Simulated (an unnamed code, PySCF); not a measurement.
Bond length: BP86/def2-SVP against CCSD(T) for 6 species with B–H bonds (Å; each level at its own relaxed geometries; PySCF for BP86/def2-SVP; the unnamed code for the rest; where no basis is named, def2-TZVP; correlated levels with the program's default frozen cores; DFT functionals carry a dispersion term only where D3 is named; B3LYP without a tag has the VWN-RPA local term).

```tsv
species	quantity	BP86/def2-SVP
BH3, singlet	mean B–H bond	1.214
BH2F, singlet	mean B–H bond	1.218
[BClH]+, singlet	mean B–H bond	1.198
aminoborane, singlet	mean B–H bond	1.217
[BH2]+, singlet	mean B–H bond	1.203
[BH(NH2)]+, singlet	mean B–H bond	1.193
```

Task: In which direction, and by how much, should these BP86/def2-SVP values differ from CCSD(T)?

Result: Over these rows BP86/def2-SVP lies above CCSD(T) in 6 and below it in 0. Mean signed difference +0.022 Å (median +0.022), mean absolute 0.022 Å. Range: +0.020 ([BH(NH2)]+, singlet) to +0.026 ([BH2]+, singlet); nearest: [BH(NH2)]+, singlet. Mean absolute difference of the other levels: B3LYP/6-31G* 0.001, MP2 0.004. Closest to frozen-core CCSD(T)/def2-TZVP on these rows: B3LYP/6-31G* (levels within 20 % of the best count alike); MP2 shares the basis and frozen core of the reference.

```csv
species,quantity,BP86/def2-SVP,B3LYP/6-31G*,MP2,CCSD(T),BP86/def2-SVP − CCSD(T)
"BH3, singlet",mean B–H bond,1.214,1.194,1.189,1.193,+0.021
"BH2F, singlet",mean B–H bond,1.218,1.196,1.192,1.195,+0.022
"[BClH]+, singlet",mean B–H bond,1.198,1.176,1.172,1.175,+0.023
"aminoborane, singlet",mean B–H bond,1.217,1.197,1.193,1.196,+0.021
"[BH2]+, singlet",mean B–H bond,1.203,1.178,1.173,1.177,+0.026
"[BH(NH2)]+, singlet",mean B–H bond,1.193,1.173,1.170,1.173,+0.020
```

CCSD(T) is a level with limits of its own, so these are differences from it and not errors. How the rows were picked: each rests on the lowest structure that CCSD(T) found for a species, here main-group singlets alone whose bonds of this kind lie within 0.06 Å of each other, and only if it has the bonds drawn (isomer and cluster sets apart). 6 such values of this class stand on points that pass the checks (modes over 15 cm⁻¹, clear bonding, no singlet with degenerate open orbitals and, where defined, T1 under 0.022 for singlets or 0.03 for open shells and <S²> within 0.1 of the pure value); d metals and atoms beyond krypton are not taken. For 6 of them BP86/def2-SVP reaches like points (same bonds, angles within 12°, torsions within 30°, angle sums at three-coordinate atoms within 8°) that pass too. All of them are shown. Differences are taken before rounding.
